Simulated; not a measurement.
C5H12O can be A, `CCC(C)(C)O`, or B, `CCCOCC`.

Program: an electronic-structure code. Geometries: PBE0-D4/def2-TZVP. ΔE: electronic, gas phase. CCSD(T)/CBS is the MP2 limit (def2-TZVPP, def2-QZVPP) plus CCSD(T) − MP2 in def2-TZVPP, frozen cores. Functionals use def2-TZVPP. B3LYP here is the variant with VWN-RPA as its local correlation; programs differ in this. One conformer a species, not always the lowest.

(1) Which isomer does CCSD(T)/CBS put lower? Give the gap. (Estimate.)

(2) Give E(B) − E(A) in kJ/mol with CCSD/def2-TZVPP, PBE0-D4, B3LYP, PBE-D4, MP2/def2-TZVPP, HF/def2-TZVPP, B3LYP-D4. (Best estimate.)

Largest T1 diagnostic: 0.010.

## Answers

(1) Computed: A, by 60.9 kJ/mol.

(2) The program gave: CCSD/def2-TZVPP 55.6, PBE0-D4 53.0, B3LYP 38.6, PBE-D4 50.7, MP2/def2-TZVPP 65.1, HF/def2-TZVPP 34.6, B3LYP-D4 47.7. None reverses the order clearly.

From PBE to PBE0 (25 % exact exchange), in def2-TZVPP and without D4, E(B) − E(A) moves by +3.1 kJ/mol. The D4 term adds +9.1 kJ/mol with B3LYP and +4.8 kJ/mol with PBE0; it sums over pairs of atoms, weighted by their polarisabilities, and B3LYP, whose exchange is more repulsive, gets the larger term.

Wall times of runs on species here (18 atoms): PBE0-D4/def2-TZVPP single point (2 runs), 1.9 to 2.9 s each; PBE0-D4/def2-TZVP relaxation (2 runs), 8.5 to 17 s each. They ran on one NVIDIA H100 GPU, with 2 threads of AMD EPYC 7R13. The hosts and some GPUs were shared, so the times are rough. The program was a development build.
